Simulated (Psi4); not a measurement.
# C2HCl2F (SMILES FC=C(Cl)Cl): B3LYP/6-31G(d) (spherical functions), part 2 of 2

Psi4 1.11. The steps go on from the part before.

**3. The distorted shape: energy and forces at B3LYP/6-31G(d) (spherical functions)**

input.dat

```
memory 2.2 GB

molecule geom {
  F
  C 1 1.325206
  C 2 1.326354 1 121.79508
  Cl 3 1.703412 2 122.69012 1 0.00382
  Cl 3 3.0795 2 120.15842 1 -179.99564
  H 2 1.081868 1 114.77961 3 -179.99981
  symmetry c1
}

set basis 6-31G*
set reference rks
set puream true
set e_convergence 1e-09
set d_convergence 1e-08
set scf_type pk
set dft_radial_points 99
set dft_spherical_points 590

e, wfn = gradient("b3lyp", return_wfn=True)
oeprop(wfn, "LOWDIN_CHARGES", "WIBERG_LOWDIN_INDICES", "MULLIKEN_CHARGES")
print_variables()
```

Launch:

```console
psi4 -i input.dat -o output.dat -n 1
```

output.dat:

```text
Psi4 1.11 release

gradient() will perform analytic gradient computation.

   => Loading Basis Set <=

    Name: 6-31G*
    Role: ORBITAL
    Keyword: BASIS

         ---------------------------------------------------------
                                   SCF
                              RKS Reference
                        1 Threads,   2098 MiB Core
         ---------------------------------------------------------

  ==> Geometry <==

    Molecular point group: c1
    Full point group: C1

    Geometry (in Angstrom), charge = 0, multiplicity = 1:

       Center              X                  Y                   Z               Mass
    ------------   -----------------  -----------------  -----------------  -----------------
         F            0.000032878354     1.246765734449    -2.330312240485    18.998403162730
         C            0.000032878354     1.246765734449    -1.005106240485    12.000000000000
         C            0.000032878354     0.119447148439    -0.306273113800    12.000000000000
         CL           0.000128458610    -1.417837975429    -1.040007998170    34.968852682000
         CL          -0.000169740193     0.207401425079     2.771970582558    34.968852682000
         H            0.000029621067     2.229022569475    -0.551663984560     1.007825032230

  Running in c1 symmetry.

  Rotational constants: A =      0.13468  B =      0.03983  C =      0.03074 [cm^-1]
  Rotational constants: A =   4037.73589  B =   1194.06972  C =    921.54382 [MHz]
  Nuclear repulsion =  222.840150411852647

  Charge       = 0
  Multiplicity = 1
  Electrons    = 56
  Nalpha       = 28
  Nbeta        = 28

  ==> Algorithm <==

  SCF Algorithm Type is PK.
  DIIS enabled.
  MOM disabled.
  Fractional occupation disabled.
  Guess Type is SAD.
  Energy threshold   = 1.00e-09
  Density threshold  = 1.00e-08
  Integral threshold = 1.00e-12

  ==> Primary Basis <==

  Basis Set: 6-31G*
    Blend: 6-31G*
    Number of shells: 36
    Number of basis functions: 80
    Number of Cartesian functions: 85
    Spherical Harmonics?: true
    Max angular momentum: 2

  ==> DFT Potential <==

   => LibXC <=

    Version 7.1.2

   => Composite Functional: B3LYP <=

    B3LYP Hyb-GGA Exchange-Correlation Functional

    Deriv               =              1
    GGA                 =           TRUE
    Meta                =          FALSE

    Exchange Hybrid     =           TRUE
    MP2 Hybrid          =          FALSE

   => Exchange Functionals <=

    0.0800   Slater exchange
    0.7200         Becke 88

   => Exact (HF) Exchange <=

    0.2000               HF

   => Correlation Functionals <=

    0.1900   Vosko, Wilk & Nusair (VWN5_RPA)
    0.8100   Lee, Yang & Parr

   => LibXC Density Thresholds  <==

    XC_HYB_GGA_XC_B3LYP:  1.00E-15

   => Molecular Quadrature <=

    Radial Scheme          =       TREUTLER
    Pruning Scheme         =           NONE
    Nuclear Scheme         =       TREUTLER

    Blocking Scheme        =         OCTREE
    BS radius alpha        =              1
    Pruning alpha          =              1
    Radial Points          =             99
    Spherical Points       =            590
    Total Points           =         325836
    Total Blocks           =           2416
    Max Points             =            256
    Max Functions          =             74
    Weights Tolerance      =       1.00E-15

  ==> Integral Setup <==

  Using in-core PK algorithm.
   Calculation information:
      Number of atoms:                   6
      Number of AO shells:              36
      Number of primitives:            103
      Number of atomic orbitals:        85
      Number of basis functions:        80

      Integral cutoff                 1.00e-12
      Number of threads:                 1

  Performing in-core PK
  Using 10500840 doubles for integral storage.
  We computed 166398 shell quartets total.
  Whereas there are 222111 unique shell quartets.

  ==> DiskJK: Disk-Based J/K Matrices <==

    J tasked:                  Yes
    K tasked:                  Yes
    wK tasked:                  No
    Memory [MiB]:             1013
    Schwarz Cutoff:          1E-12

  Cached 100.0% of DFT collocation blocks in 0.547 [GiB].

  Minimum eigenvalue in the overlap matrix is 5.2652704491E-03.
  Reciprocal condition number of the overlap matrix is 1.2798915251E-03.
    Using symmetric orthogonalization.

  ==> Pre-Iterations <==

  SCF Guess: Superposition of Atomic Densities via on-the-fly atomic UHF (no occupation information).

   -------------------------
    Irrep   Nso     Nmo
   -------------------------
     A         80      80
   -------------------------
    Total      80      80
   -------------------------

  ==> Iterations <==

                        Total Energy        Delta E     RMS |[F,P]|

   @RKS iter SAD: -1096.43703991129314   -1.09644e+03   0.00000e+00
   @RKS iter   1: -1096.67394964653681   -2.36910e-01   5.90303e-03 DIIS/ADIIS
   @RKS iter   2: -1094.30310780601303    2.37084e+00   2.04954e-02 DIIS/ADIIS
   @RKS iter   3: -1096.78592609707039   -2.48282e+00   4.20448e-03 DIIS/ADIIS
   @RKS iter   4: -1096.77469721419448    1.12289e-02   4.02636e-03 DIIS/ADIIS
   @RKS iter   5: -1096.85367699992889   -7.89798e-02   3.19781e-04 DIIS/ADIIS
   @RKS iter   6: -1096.85415845909915   -4.81459e-04   1.10207e-04 DIIS/ADIIS
   @RKS iter   7: -1096.85417427784159   -1.58187e-05   7.55147e-05 DIIS
   @RKS iter   8: -1096.85419355686258   -1.92790e-05   3.59677e-05 DIIS
   @RKS iter   9: -1096.85420083047302   -7.27361e-06   7.37302e-06 DIIS
   @RKS iter  10: -1096.85420106297283   -2.32500e-07   1.60026e-06 DIIS
   @RKS iter  11: -1096.85420107503910   -1.20663e-08   4.28925e-07 DIIS
   @RKS iter  12: -1096.85420107625691   -1.21781e-09   1.39603e-07 DIIS
   @RKS iter  13: -1096.85420107656864   -3.11729e-10   6.00305e-08 DIIS
   @RKS iter  14: -1096.85420107664027   -7.16227e-11   9.14569e-09 DIIS
  Energy and wave function converged.

  ==> Post-Iterations <==

   Electrons on quadrature grid:
      Ntotal   =   55.9999999314 ; deviation = -6.856e-08

    Orbital Energies [Eh]
    ---------------------

    Doubly Occupied:

       1A   -101.613569     2A   -101.516142     3A    -24.761742
       4A    -10.339202     5A    -10.329631     6A     -9.544269
       7A     -9.442178     8A     -7.307587     9A     -7.298689
      10A     -7.296431    11A     -7.207080    12A     -7.195452
      13A     -7.195386    14A     -1.282336    15A     -0.943224
      16A     -0.801983    17A     -0.760297    18A     -0.635395
      19A     -0.576378    20A     -0.536297    21A     -0.514419
      22A     -0.429636    23A     -0.420340    24A     -0.411320
      25A     -0.310386    26A     -0.301960    27A     -0.290360
      28A     -0.288884

    Virtual:

      29A     -0.218259    30A     -0.031972    31A     -0.008974
      32A      0.108138    33A      0.154780    34A      0.294378
      35A      0.337845    36A      0.367195    37A      0.393733
      38A      0.398743    39A      0.400819    40A      0.423808
      41A      0.456549    42A      0.491987    43A      0.503373
      44A      0.515648    45A      0.547793    46A      0.581994
      47A      0.650114    48A      0.718633    49A      0.792827
      50A      0.794134    51A      0.807547    52A      0.815126
      53A      0.828233    54A      0.890677    55A      0.891434
      56A      0.902982    57A      0.902992    58A      0.957372
      59A      0.996074    60A      1.029587    61A      1.061962
      62A      1.182970    63A      1.186608    64A      1.347100
      65A      1.352492    66A      1.431435    67A      1.644895
      68A      1.732223    69A      1.774379    70A      1.793250
      71A      1.804610    72A      1.920645    73A      1.961990
      74A      2.107833    75A      2.228715    76A      2.274836
      77A      2.496120    78A      2.616889    79A      2.798058
      80A      3.019847

    Final Occupation by Irrep:
              A
    DOCC [    28 ]
    NA   [    28 ]
    NB   [    28 ]

  @RKS Final Energy: -1096.85420107664027

   => Energetics <=

    Nuclear Repulsion Energy =            222.8401504118526475
    One-Electron Energy =               -1955.4522861208265567
    Two-Electron Energy =                 698.6647638552981334
    DFT Exchange-Correlation Energy =     -62.9068292229644541
    Empirical Dispersion Energy =           0.0000000000000000
    VV10 Nonlocal Energy =                  0.0000000000000000
    Total Energy =                      -1096.8542010766402655

Computation Completed

Properties will be evaluated at   0.000000,   0.000000,   0.000000 [a0]

Properties computed using the SCF density matrix

 Multipole Moments:

 ------------------------------------------------------------------------------------
     Multipole            Electronic (a.u.)      Nuclear  (a.u.)        Total (a.u.)
 ------------------------------------------------------------------------------------

 L = 1.  Multiply by 2.5417464519 to convert [e a0] to [Debye]
 Dipole X            :          0.0000899            0.0000345            0.0001245
 Dipole Y            :         -1.8412104            2.0215725            0.1803621
 Dipole Z            :         -1.5767251            0.0956460           -1.4810792
 Magnitude           :                                                    1.4920208

 ------------------------------------------------------------------------------------

	total time  =         20 seconds =       0.33 minutes

         ------------------------------------------------------------
                                   SCF GRAD
         ------------------------------------------------------------

  ==> Geometry <==

    Molecular point group: c1
    Full point group: C1

    Geometry (in Angstrom), charge = 0, multiplicity = 1:

       Center              X                  Y                   Z               Mass
    ------------   -----------------  -----------------  -----------------  -----------------
         F            0.000032878354     1.246765734449    -2.330312240485    18.998403162730
         C            0.000032878354     1.246765734449    -1.005106240485    12.000000000000
         C            0.000032878354     0.119447148439    -0.306273113800    12.000000000000
         CL           0.000128458610    -1.417837975429    -1.040007998170    34.968852682000
         CL          -0.000169740193     0.207401425079     2.771970582558    34.968852682000
         H            0.000029621067     2.229022569475    -0.551663984560     1.007825032230

  Nuclear repulsion =  222.840150411852647

  ==> Basis Set <==

  Basis Set: 6-31G*
    Blend: 6-31G*
    Number of shells: 36
    Number of basis functions: 80
    Number of Cartesian functions: 85
    Spherical Harmonics?: true
    Max angular momentum: 2

  ==> DirectJKGrad: Integral-Direct SCF Gradients <==

    Gradient:                    1
    J tasked:                  Yes
    K tasked:                  Yes
    wK tasked:                  No
    Integrals threads:           1
    Schwarz Cutoff:          1E-12

  ==> DFT Potential <==

   => LibXC <=

    Version 7.1.2

   => Composite Functional: B3LYP <=

    B3LYP Hyb-GGA Exchange-Correlation Functional

    Deriv               =              1
    GGA                 =           TRUE
    Meta                =          FALSE

    Exchange Hybrid     =           TRUE
    MP2 Hybrid          =          FALSE

   => Exchange Functionals <=

    0.0800   Slater exchange
    0.7200         Becke 88

   => Exact (HF) Exchange <=

    0.2000               HF

   => Correlation Functionals <=

    0.1900   Vosko, Wilk & Nusair (VWN5_RPA)
    0.8100   Lee, Yang & Parr

   => LibXC Density Thresholds  <==

    XC_HYB_GGA_XC_B3LYP:  1.00E-15

   => Molecular Quadrature <=

    Radial Scheme          =       TREUTLER
    Pruning Scheme         =           NONE
    Nuclear Scheme         =       TREUTLER

    Blocking Scheme        =         OCTREE
    BS radius alpha        =              1
    Pruning alpha          =              1
    Radial Points          =             99
    Spherical Points       =            590
    Total Points           =         325836
    Total Blocks           =           2416
    Max Points             =            256
    Max Functions          =             74
    Weights Tolerance      =       1.00E-15

  -Total Gradient:
     Atom            X                  Y                   Z
    ------   -----------------  -----------------  -----------------
       1       -0.000000965312     0.002512441388     0.008586165954
       2        0.000001169013    -0.013859478518    -0.031032417597
       3       -0.000000679410     0.022485092188     0.008810469064
       4        0.000002208235    -0.009670067717    -0.023011925325
       5       -0.000002914977     0.000014390766     0.037246297406
       6        0.000001184865    -0.001482296288    -0.000591570947

	total time  =          9 seconds =       0.15 minutes

Properties will be evaluated at   0.000000,   0.000000,   0.000000 [a0]
OEProp: No title given, name of density matrix used for the following properties is 'SCF density'
  Mulliken Charges: (a.u.)
   Center  Symbol    Alpha    Beta     Spin     Total
       1     F     4.61944  4.61944  0.00000 -0.23888
       2     C     2.90212  2.90212  0.00000  0.19577
       3     C     3.03616  3.03616  0.00000 -0.07231
       4    CL     8.40975  8.40975  0.00000  0.18050
       5    CL     8.63426  8.63426  0.00000 -0.26851
       6     H     0.39828  0.39828  0.00000  0.20343

   Total alpha = 28.00000, Total beta = 28.00000, Total charge = -0.00000

  Lowdin Charges: (a.u.)
   Center  Symbol    Alpha    Beta     Spin     Total
       1     F     4.52899  4.52899  0.00000 -0.05799
       2     C     2.99653  2.99653  0.00000  0.00695
       3     C     3.03629  3.03629  0.00000 -0.07257
       4    CL     8.37939  8.37939  0.00000  0.24121
       5    CL     8.64055  8.64055  0.00000 -0.28111
       6     H     0.41825  0.41825  0.00000  0.16350

  Total alpha = 28.00000, Total beta = 28.00000, Total charge = -0.00000

  Wiberg Bond Indices using Orthogonal Lowdin Orbitals:

  Irrep: 1 Size: 6 x 6

                 1                   2                   3                   4                   5

    1     0.00000000000000     1.31393220804455     0.15780467560903     0.03088083411237     0.02996043535491
    2     1.31393220804455     0.00000000000000     1.95582931163873     0.14320500568742     0.05388847105793
    3     0.15780467560903     1.95582931163873     0.00000000000000     1.41249889498695     0.66382906194292
    4     0.03088083411237     0.14320500568742     1.41249889498695     0.00000000000000     0.18406644132375
    5     0.02996043535491     0.05388847105793     0.66382906194292     0.18406644132375     0.00000000000000
    6     0.03417812732386     0.89074922174781     0.04554380117593     0.01877127588399     0.00177331615566

                 6

    1     0.03417812732386
    2     0.89074922174781
    3     0.04554380117593
    4     0.01877127588399
    5     0.00177331615566
    6     0.00000000000000

  Atomic Valences:

 #  #
 Irrep: 1
      1:    1.566756280444707
      2:    4.357604218176446
      3:    4.235505745353558
      4:    1.789422451994471
      5:    0.933517725835164
      6:    0.991015742287254

  Variable Map:
  ----------------------------------------------------------------------------
  "CURRENT ENERGY"              =>   -1096.854201076640
  "CURRENT REFERENCE ENERGY"    =>   -1096.854201076640
  "DD SOLVATION ENERGY"         =>       0.000000000000
  "DFT FUNCTIONAL TOTAL ENERGY" =>   -1096.854201076640
  "DFT TOTAL ENERGY"            =>   -1096.854201076640
  "DFT VV10 ENERGY"             =>       0.000000000000
  "DFT XC ENERGY"               =>     -62.906829222964
  "GRID ELECTRONS ALPHA"        =>      27.999999965718
  "GRID ELECTRONS BETA"         =>      27.999999965718
  "GRID ELECTRONS TOTAL"        =>      55.999999931436
  "NUCLEAR REPULSION ENERGY"    =>     222.840150411853
  "ONE-ELECTRON ENERGY"         =>   -1955.452286120827
  "PCM POLARIZATION ENERGY"     =>       0.000000000000
  "PE ENERGY"                   =>       0.000000000000
  "SCF ITERATION ENERGY"        =>   -1096.854201076640
  "SCF ITERATIONS"              =>      14.000000000000
  "SCF TOTAL ENERGY"            =>   -1096.854201076640
  "TWO-ELECTRON ENERGY"         =>     698.664763855298
  "XC GRID RADIAL POINTS"       =>      99.000000000000
  "XC GRID SPHERICAL POINTS"    =>     590.000000000000
  "XC GRID TOTAL POINTS"        =>  325836.000000000000

  Array Variable Map:
  ----------------------------------------------------------------------------
  "CURRENT DIPOLE"              =>       0.000124492148 ... -1.481079168989 1 by 3
  "CURRENT GRADIENT"            =>      -0.000000965312 ... -0.000591570947 6 by 3
  "DFT TOTAL GRADIENT"          =>      -0.000000965312 ... -0.000591570947 6 by 3
  "SCF DIPOLE"                  =>       0.000124492148 ... -1.481079168989 1 by 3
  "SCF TOTAL ENERGIES"          =>   -1096.437039911293 ... -1096.854201076640 1 by 15
  "SCF TOTAL GRADIENT"          =>      -0.000000965312 ... -0.000591570947 6 by 3

    Psi4 run time: 0:00:29.50
```

It took 33 s on 1 thread of AMD EPYC 7R43 (Zen 3), shared host; peak memory 0.85 GiB.

**4. Outcome**

What follows sums up all 2 parts.

Level: B3LYP/6-31G* (spherical functions).

| quantity | value |
| --- | --- |
| first shape: total energy | -1096.98864 Eh |
| first shape: dipole moment | 1.24 D |
| first shape: HOMO energy | -6.96 eV |
| first shape: LUMO energy | -0.23 eV |
| first shape: HOMO–LUMO gap | 6.73 eV |
| distorted shape: total energy | -1096.85420 Eh |
| distorted shape: dipole moment | 3.79 D |
| distorted shape: HOMO energy | -7.86 eV |
| distorted shape: LUMO energy | -5.94 eV |
| distorted shape: HOMO–LUMO gap | 1.92 eV |
| distorted shape: largest force on an atom | 1.915 eV/Å |
| energy change with the C3–Cl5 bond stretched from 1.711 to 3.080 Å | 3.658 eV |

One bond (distorted shape) is far stretched, which a spin-restricted single reference describes badly; a broken-symmetry solution may lie lower. With the C3–Cl5 bond stretched from 1.711 to 3.080 Å the energy rises by 3.66 eV (353 kJ/mol). The first shape isn't relaxed at this level, so the change isn't measured from a minimum. A restricted reference can't describe the breaking bond well at this length. Mulliken charges (distorted shape) run from -0.27 on Cl5 to +0.20 on H6.
